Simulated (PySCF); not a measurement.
# Calculated NMR parameters of carbamyl fluoride

```yaml
Formula: CH2FNO
SMILES: NC(=O)F
InChI: InChI=1S/CH2FNO/c2-1(3)4/h(H2,3,4)
Point_group_of_the_computed_structure: Cs
Degrees_of_unsaturation: 1
Carbon_signals: 1
Proton_signals: 1
```

Bonds (- single, = double, # triple, : aromatic): N1-C2 1.347 Å, C2=O3 1.188 Å, C2-F4 1.344 Å. N1 carries H5, H6.

- J couplings at B3LYP/pcJ-1
- GIAO PBE/pcSseg-2 shieldings
- PBE0-D3(BJ)/def2-SVP geometry
- run in PySCF 2.14
- one averaged value for each set of equivalent atoms, gas phase, relativity neglected, a single conformation

δ = σ(ref) − σ, references computed at the same level: ¹H, ¹³C vs TMS; ¹⁹F against CFCl3; NH3 for ¹⁵N; ¹⁷O against H2O.

```tsv
carbon	δC, type	δH (multiplicity, J in Hz)	HMBC from (abs. J ≥ 3 Hz)	span of the C tensor (ppm)
C2	151.3, C	–	–	185
```

Other nuclei:
| atoms | nucleus | environment | δ (ppm) | σ (ppm) |
| --- | --- | --- | --- | --- |
| H5/H6 | ¹H | hydrogen on an amide-type nitrogen | 4.03 | 27.14 |
| F4 | ¹⁹F | fluorine bonded to C | -36.8 | 179.7 |
| N1 | ¹⁵N | amide-type nitrogen | 84.5 | 176.6 |
| O3 | ¹⁷O | amide-type carbonyl oxygen | 297.4 | 30.4 |

Selected couplings (Hz, signed; the shortest-range and largest first, 30 at most; isotopes ¹³C, ¹⁹F, ¹⁵N): ¹J(C2,F4) -360.7, ¹J(N1,C2) -36.3, ²J(N1,F4) -38.5.

1. δC 151.3: carbonyl carbon.
2. δH 4.03: hydrogen on an amide-type nitrogen; exchangeable; this is the value without hydrogen bonding to other molecules.

OH and NH positions are those of a molecule without intermolecular hydrogen bonds; in solution they move with solvent, concentration and temperature, and exchange usually removes their couplings. Common functionals overestimate the size of one-bond C–F couplings by tens of Hz; these are unscaled. Shifts are as computed, not scaled to solution data. Of 1211 compounds with measured shifts, 218 miss one by over three times the rms of a fit or turn the order of signals round; such compounds aren't used in these exercises. Hydrogen bonding in solution shields acid and N–H amide carbonyl oxygens by tens of ppm. The C=O carbon of an acid or of an amide with N–H lies up to 10 ppm further downfield in solution, through hydrogen bonding that the calculation lacks. Unscaled 19F shifts against computed CFCl3 carry errors that often reach 10 to 50 ppm. Unscaled 17O shifts of doubly bonded oxygen tend to come out too high, by tens of ppm or more. Experimental scales use liquid or dissolved standards, which lie at an offset from isolated NH3 (liquid NH3: subtract about 20 ppm) and H2O (liquid H2O: subtract about 36 ppm).

Wall times with 6 atoms in the input: B3LYP/pcJ-1 indirect spin-spin coupling, 6.3 s; PBE/pcSseg-2 NMR shielding, 11 s. They ran on one thread of Arm Neoverse V1. Each time covers all that its run computed. The hosts were shared with other jobs.
